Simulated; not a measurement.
Breaking the F1–H2 bond in HF (multiplicity 1 held). Energies count from the point at 0.925 Å.


Restricted levels (R-, RO-) in cc, def2 and unpolarised 6-31G sets keep to the state of the molecule at rest. Unrestricted levels (U-) break spin symmetry where that is lower. Active spaces are followed from rest. Full CI gives the lowest state of the spin. Curves can end on different states.

Cores are frozen in the correlated methods.

The values were computed with an electronic-structure code. Each number belongs to the level named beside it.

```tsv
level	energy at R = 3.698 Å (kcal/mol)
R-SCS-MP2/cc-pVDZ	99.25
U-SCS-MP2/cc-pVDZ	127.19
U-CCSD/cc-pVDZ	125.61
U-CCSD(T)/cc-pVDZ	126.27
R-CCSDT/cc-pVDZ	126.54
CASSCF(8,5)/cc-pVDZ	___
SC-NEVPT2 on CASSCF(8,5)/cc-pVDZ	___
FIC-MRCISD+Q on CASSCF(8,5)/cc-pVDZ	125.92
FCI/cc-pVDZ	126.46
```

**Question.** Complete the blanks.

**Answer.** 
- CASSCF(8,5)/cc-pVDZ, energy at R = 3.698 Å (kcal/mol): 108.38
- SC-NEVPT2 on CASSCF(8,5)/cc-pVDZ, energy at R = 3.698 Å (kcal/mol): 130.96

Doubts at one or more of the structures used: a restricted determinant that unrestricted orbitals would lower (R-SCS-MP2/cc-pVDZ, R-CCSDT/cc-pVDZ); a spin-contaminated determinant (U-SCS-MP2/cc-pVDZ, U-CCSD/cc-pVDZ, U-CCSD(T)/cc-pVDZ); other coupled-cluster roots lie near (R-CCSDT/cc-pVDZ); T1 above 0.05 (R-CCSDT/cc-pVDZ).
